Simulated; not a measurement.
Input file:

```yaml
crystal:
  periodic: [false, false, false]
  atoms:
    - {symbol: P, position_ang: [0.000000, 0.000000, -2.911537]}
    - {symbol: Mg, position_ang: [0.000000, 0.000000, -0.449232]}
    - {symbol: H, position_ang: [0.000000, 0.000000, 3.360768]}
basis:
  gaussian: {orbitals: 6-31G}
magnetization: {spin_polarized: true, initial_magnetization: 2}
correlation: {method: bccd, electrons: outside_noble_gas, diis_vectors: 12}
frozen_core: true
output: {forces: true}
```

```sh
$ dft run in.yaml --threads 1 --pin off --events-out ev --progress --plain --max-ram 2393MiB
```

Q: One thing in this input was set wrong on purpose, beside settings that are merely unusual. What is the gravest fault, and what does the program do?

A: Unknown input key. How the run ends: refused.
```
Error: YAML parse error: error: line 11 column 1: unknown field `frozen_core`, expected one of crystal, accuracy, basis, kpoints, hamiltonian, magnetization, projection, total_charge, correlation, batch, efield, external_charges, scf, relax, neb, saddle, md, ramp, phonons, dielectric, real_time, elastic, magnetic_configurations, gw, evaluate, workflow, output, checkpoint, execution
  --> <input>:11:1
   |
 9 | magnetization: {spin_polarized: true, initial_magnetization: 2}
10 | correlation: {method: bccd, electrons: outside_noble_gas, diis_ve…
11 | frozen_core: true
   | ^ unknown field `frozen_core`, expected one of crystal, accuracy, basis, kpoints, hamiltonian, magnetization, projection, total_charge, correlation, batch, efield, external_charges, scf, relax, neb, saddle, md, ramp, phonons, dielectric, real_time, elastic, magnetic_configurations, gw, evaluate, workflow, output, checkpoint, execution
12 | output: {forces: true}
   |
```

Cost: the BCCD/6-31G run behind this (3 atoms in its input) lasted 0.03 s of wall time on one thread of Intel Xeon at 2.6 GHz. The host was shared, so the time is rough. The program was a development build.
